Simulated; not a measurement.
System: Al₂CdS₄ (I-4, No. 82). Method: PBE-D4 (plane waves, PAW).

Numerical settings: plane-wave cutoff 520 eV, scalar-relativistic PAW data made under PBE.

Computed at the level's own relaxed cell.

Q: Give the computed equilibrium volume per atom, lattice constant a and lattice parameter c.

A: 
- equilibrium volume per atom: 22.02 Å³/atom
- lattice constant a: 5.523 Å
- lattice parameter c: 10.109 Å

Note: the bulk modulus comes from volumes at which shape and atoms were relaxed.

The result took about 40 core-minutes (a rough figure).
